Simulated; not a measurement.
Born–Oppenheimer molecular dynamics of BH4NO (7 atoms, charge 0, multiplicity 1). It starts from a relaxed structure.

These are results of RKS B3LYP/cc-pVDZ, not measurements.

| Quantity | Value |
| --- | --- |
| ensemble | NVE (velocity Verlet) |
| time step | 0.5 fs |
| steps asked | 150 |
| starting velocities drawn for | 1000 K |
| masses | H 3.016 u |
| seed | 943670 |

Frames 5 fs apart, positions in Å, forces in eV/Å.

Velocities at 10.0 fs (Å/ps):

```
B -6.80 -2.93 1.38
O -0.39 3.37 0.83
H 1.17 -4.47 3.41
N 5.11 -1.97 -2.15
H -17.44 6.31 -15.72
H 6.65 8.31 13.53
H 12.34 -8.39 -0.55
```

```xyz
7
Properties=species:S:1:pos:R:3:forces:R:3 time_fs=10.0 energy_less_start_eV=0.401 T=380
B 0.043 -0.015 -0.058 0.18 1.28 1.49
O -0.025 -0.493 1.303 0.46 -0.03 -1.86
H -0.875 -0.499 1.776 0.22 0.21 -0.74
N 1.295 0.016 -0.759 -3.44 0.39 0.70
H 2.000 -0.532 -0.379 2.21 -0.92 0.38
H 1.416 0.591 -1.579 0.30 -0.30 -0.07
H -0.859 0.678 -0.534 0.08 -0.63 0.11
7
Properties=species:S:1:pos:R:3:forces:R:3 time_fs=15.0 energy_less_start_eV=0.329 T=493
B 0.020 -0.017 -0.037 2.09 0.72 0.81
O -0.024 -0.477 1.294 0.59 -0.33 -1.26
H -0.864 -0.513 1.766 -0.14 0.19 -0.47
N 1.282 0.013 -0.763 -2.09 -0.96 1.82
H 2.032 -0.562 -0.425 0.71 0.04 -0.03
H 1.460 0.630 -1.527 0.08 0.08 -0.51
H -0.814 0.623 -0.539 -1.22 0.27 -0.36
7
Properties=species:S:1:pos:R:3:forces:R:3 time_fs=20.0 energy_less_start_eV=0.371 T=429
B 0.037 -0.001 0.000 0.22 1.24 -0.93
O -0.014 -0.466 1.268 0.45 -0.86 0.66
H -0.861 -0.512 1.717 -0.22 0.14 -0.27
N 1.236 -0.002 -0.743 3.32 -1.34 0.01
H 2.124 -0.597 -0.463 -2.42 1.71 -0.43
H 1.506 0.663 -1.500 -0.83 -0.92 0.81
H -0.850 0.580 -0.566 -0.52 0.03 0.16
7
Properties=species:S:1:pos:R:3:forces:R:3 time_fs=25.0 energy_less_start_eV=0.265 T=591
B 0.059 0.041 0.018 -1.19 0.84 -1.69
O 0.003 -0.468 1.250 -0.06 -0.86 1.54
H -0.875 -0.500 1.646 -0.03 0.08 -0.11
N 1.235 -0.037 -0.721 0.15 0.98 -1.16
H 2.064 -0.523 -0.524 1.20 -1.05 1.13
H 1.493 0.638 -1.428 -0.67 0.10 -0.38
H -0.926 0.541 -0.580 0.61 -0.10 0.66
7
Properties=species:S:1:pos:R:3:forces:R:3 time_fs=30.0 energy_less_start_eV=0.294 T=546
B 0.059 0.098 0.004 -0.57 -1.25 0.37
O 0.018 -0.481 1.252 -0.43 0.14 0.10
H -0.893 -0.483 1.568 0.00 -0.06 0.24
N 1.237 -0.060 -0.716 -0.52 0.51 -0.40
H 2.084 -0.516 -0.504 0.93 -0.81 1.08
H 1.431 0.625 -1.390 0.12 1.04 -1.65
H -0.962 0.499 -0.547 0.48 0.42 0.27
7
Properties=species:S:1:pos:R:3:forces:R:3 time_fs=35.0 energy_less_start_eV=0.498 T=232
B 0.048 0.129 -0.004 0.93 -2.46 1.55
O 0.027 -0.492 1.258 -0.90 0.74 -0.64
H -0.909 -0.470 1.508 0.20 -0.20 0.48
N 1.234 -0.069 -0.722 2.51 0.72 -1.01
H 2.167 -0.567 -0.406 -2.77 1.61 -0.55
H 1.374 0.666 -1.454 0.31 -1.25 0.50
H -0.965 0.489 -0.494 -0.28 0.84 -0.32
7
Properties=species:S:1:pos:R:3:forces:R:3 time_fs=40.0 energy_less_start_eV=0.252 T=611
B 0.055 0.110 0.017 1.10 -1.39 -0.48
O 0.024 -0.494 1.255 -0.56 0.29 -0.10
H -0.912 -0.472 1.486 -0.01 -0.20 0.62
N 1.264 -0.066 -0.742 -2.08 1.50 -0.14
H 2.072 -0.514 -0.339 0.39 0.24 -0.11
H 1.343 0.629 -1.497 0.75 -0.83 0.27
H -0.979 0.541 -0.461 0.41 0.38 -0.06
7
Properties=species:S:1:pos:R:3:forces:R:3 time_fs=45.0 energy_less_start_eV=0.265 T=592
B 0.083 0.062 0.028 -0.82 0.92 -2.08
O 0.012 -0.492 1.251 0.01 -0.61 0.91
H -0.915 -0.489 1.511 0.00 -0.04 0.38
N 1.261 -0.041 -0.763 -2.93 -0.36 1.92
H 2.006 -0.442 -0.274 1.98 -0.54 0.27
H 1.369 0.539 -1.535 0.75 0.97 -1.59
H -0.962 0.621 -0.432 1.01 -0.35 0.19
7
Properties=species:S:1:pos:R:3:forces:R:3 time_fs=50.0 energy_less_start_eV=0.299 T=539
B 0.091 0.031 0.000 -2.56 1.47 0.24
O 0.001 -0.498 1.259 0.33 -0.65 0.32
H -0.915 -0.509 1.566 0.20 0.12 0.00
N 1.220 -0.018 -0.760 3.75 -0.57 -0.19
H 2.063 -0.399 -0.206 -1.34 0.74 -1.65
H 1.446 0.492 -1.651 -0.46 -0.79 1.55
H -0.873 0.679 -0.394 0.10 -0.31 -0.27
7
Properties=species:S:1:pos:R:3:forces:R:3 time_fs=55.0 energy_less_start_eV=0.286 T=559
B 0.054 0.029 -0.024 0.33 0.18 1.60
O -0.007 -0.513 1.270 0.42 -0.22 -0.94
H -0.904 -0.520 1.622 0.03 0.18 -0.06
N 1.229 -0.004 -0.757 1.38 -0.13 -0.65
H 2.046 -0.313 -0.247 0.35 -0.36 -0.11
H 1.493 0.401 -1.674 -0.78 -0.24 1.06
H -0.786 0.719 -0.378 -1.73 0.60 -0.90
7
Properties=species:S:1:pos:R:3:forces:R:3 time_fs=60.0 energy_less_start_eV=0.373 T=425
B 0.018 0.035 -0.018 1.62 0.68 0.37
O -0.008 -0.532 1.269 -0.01 0.08 -1.16
H -0.887 -0.517 1.674 0.16 0.18 -0.15
N 1.257 0.006 -0.758 -2.77 -0.67 2.49
H 2.067 -0.257 -0.291 1.82 -1.04 1.21
H 1.487 0.301 -1.644 -0.09 1.15 -2.50
H -0.813 0.792 -0.424 -0.73 -0.38 -0.25
7
Properties=species:S:1:pos:R:3:forces:R:3 time_fs=65.0 energy_less_start_eV=0.393 T=394
B 0.015 0.056 -0.003 0.37 1.23 -0.51
O -0.009 -0.550 1.252 -0.19 0.21 -0.65
H -0.859 -0.499 1.713 0.14 0.17 -0.22
N 1.254 0.007 -0.730 1.93 -0.27 -0.23
H 2.187 -0.268 -0.266 -2.16 0.22 -0.79
H 1.459 0.266 -1.736 -0.85 -0.14 1.80
H -0.898 0.836 -0.490 0.76 -1.41 0.60
```

Of the whole run (75 fs, mean temperature of the second half 531 K): The conserved energy stayed within 0.35 meV per atom of its start (net change 0.28 meV per atom), so the integration is sound. Over the second half the temperature averaged 0.53 of the 1000 K drawn at the start: a run that starts near a minimum puts about half its kinetic energy into the potential. A run of 0.075 ps of so small a system gives no equilibrium averages.

Run time: 2.7 min on 1 thread of Arm Neoverse V2, on a shared host, peak memory 0.1 GiB.
